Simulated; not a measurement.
Geometry (Å), basis def2-TZVPD:
```xyz
2

Na     0.00000     0.00000    -1.52723
Na     0.00000     0.00000     1.52723
```

Output of a run of the program:

```
Functional definition: B2PLYP
integrals: 0.03 GiB planned
626 factors; integrals over basis functions are off by at most 6.8e-4 eV
mean field: 0.23 GiB planned
mean field evaluation 1: about -8824.5978 eV, gradient 1.4e0 eV
mean field evaluation 2: about -8824.5991 eV, gradient 1.4e0 eV
mean field evaluation 4: about -8824.6566 eV, gradient 1.9e-1 eV
mean field evaluation 8: about -8824.6577 eV, gradient 1.1e-2 eV
mean field evaluation 16: about -8824.6577 eV, gradient 7.7e-6 eV
mean field -8824.65774770 eV, -324.3001906600 hartree, gradient 7.7e-6 eV, S^2 2.000028; 2 other end points of the search recorded, 0 dependent functions left out
10 core orbitals not correlated
reference -8824.65789275 eV, -324.3001959907 hartree; 2, 0 occupied and 58, 60 virtual orbitals, 626 factors
second order -0.07014025 eV of doubles, -0.00000000 eV of singles
Total energy: -8824.67683062 eV, -324.3008919445 hartree
```

**Question.** Write an input that produces this run.

**Answer.** One answer among several that fit: 
Input:
```yaml
crystal:
  periodic: [false, false, false]
  atoms:
    - {symbol: Na, position_ang: [-0.00000000, -0.00000000, -1.52722632]}
    - {symbol: Na, position_ang: [0.00000000, 0.00000000, 1.52722632]}
basis:
  gaussian:
    orbitals: def2-TZVPD
hamiltonian:
  xc: {name: B2PLYP}
magnetization: {spin_polarized: true, initial_magnetization: 2}
correlation: {electrons: outside_noble_gas}
```

This state (charge 0, triplet) is run at the relaxed geometry of the species with charge 0 and multiplicity 1, and is a spin state other than that species' own.
